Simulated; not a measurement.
System: C2H7AlO3, net charge 0, singlet state. SMILES: C[O][Al]([OH])[O]C
Geometry from a B3LYP-D3(BJ)/def2-TZVP optimisation:
```
Al
O 1 1.6809
C 2 1.4090 1 134.67
H 3 1.0937 2 109.82 1 -120.62
H 3 1.0937 4 108.11 2 119.80
H 3 1.0945 4 108.35 5 117.22
O 1 1.6817 2 119.87 3 180.00
C 7 1.4097 1 133.90 2 0.00
H 8 1.0936 7 109.81 1 -120.62
H 8 1.0936 9 108.12 7 119.80
H 8 1.0945 9 108.36 10 117.26
O 1 1.6938 2 119.41 3 0.00
H 12 0.9578 1 122.83 2 -180.00
```


Quantity: enthalpy of formation at 298 K (from the atomisation energy, B3LYP-D3(BJ)/def2-TZVP harmonic zero-point and thermal terms from the program, and the atoms' enthalpies of formation in the G2/97 table; no spin-orbit terms, and no core term in the frozen-core levels), in eV. Correlated levels leave the core frozen unless marked. UHF or UKS for open shells. No spin-orbit coupling. Non-relativistic. The coupled-cluster limit lacks core correlation, which all-electron functionals hold. Basis-set limits of correlation are two-point, X^-3; Hartree-Fock from the larger set.

| level | program | enthalpy of formation at 298 K (eV) |
|---|---|---|
| HF/6-31G* | unnamed code | 6.38 |
| SVWN5/def2-TZVPD | unnamed code | -16.85 |

### Question
Estimate the value at CCSD(T)/CBS(cc-pV(T+d)Z,cc-pV(Q+d)Z) as computed with an electronic-structure code.

### Answer
-9.43 eV
